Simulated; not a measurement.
LuBrO:
```cif
data_Br2Lu2O2
_chemical_formula_sum 'Lu2 Br2 O2'
_space_group_name_H-M_alt 'P4/nmm :1'
_space_group_IT_number 129
_space_group_name_Hall 'P 4ab 2ab -1ab'
_cell_length_a 3.74817
_cell_length_b 3.74817
_cell_length_c 8.43610
_cell_angle_alpha 90.000
_cell_angle_beta 90.000
_cell_angle_gamma 90.000
loop_
_space_group_symop_operation_xyz
  'x, y, z'
  '-y+1/2, x+1/2, z'
  '-x, -y, z'
  'y+1/2, -x+1/2, z'
  'x+1/2, -y+1/2, -z'
  '-y, -x, -z'
  '-x+1/2, y+1/2, -z'
  'y, x, -z'
  '-x+1/2, -y+1/2, -z'
  'y, -x, -z'
  'x+1/2, y+1/2, -z'
  '-y, x, -z'
  '-x, y, z'
  'y+1/2, x+1/2, z'
  'x, -y, z'
  '-y+1/2, -x+1/2, z'
loop_
_atom_site_label
_atom_site_type_symbol
_atom_site_symmetry_multiplicity
_atom_site_Wyckoff_symbol
_atom_site_fract_x
_atom_site_fract_y
_atom_site_fract_z
_atom_site_occupancy
Lu1 Lu 2 c 0.00000 0.50000 0.36891 1
Br1 Br 2 c 0.50000 0.00000 0.17430 1
O1 O 2 b 0.50000 0.50000 0.50000 1
```

Relaxed at zero pressure with the unnamed program at the r²SCAN+D4 level (PAW).

Q: The volume is raised by 3 % and shape and atoms relax at that volume. What pressure results, and how do the axes share the change?

A: -0.6 GPa; a 0.2 %, b 0.2 %, c 2.7 %; the energy rises by 1 meV/atom.

Q: The gap sampled on the k-mesh is 4.84 eV before. And after?

A: 4.93 eV.

Q: Give the new structure.

A: 
Space group P4/nmm, origin choice 1 (No. 129); a = b = 3.7540 Å, c = 8.6622 Å, α = β = γ = 90.00°

| atom | site | symmetry | x | y | z |
|---|---|---|---|---|---|
| Lu | 2c | 4mm | 0.0000 | 0.5000 | 0.3724 |
| Br | 2c | 4mm | 0.5000 | 0.0000 | 0.1815 |
| O | 2b | -4m2 | 0.5000 | 0.5000 | 0.5000 |

The phase is kept; no other phase was compared at this pressure.

A phase with this formula and space group has been measured at room temperature (as given in COD 2214421: Acta Crystallographica Section E 63, i156 (2007)). The cell was relaxed with r²SCAN+D4 under the symmetry of its start; whether a distortion lowers the energy is not shown. Spin–orbit coupling is left out wherever it is not named.

Potentials: the later of the program's two PAW sets.
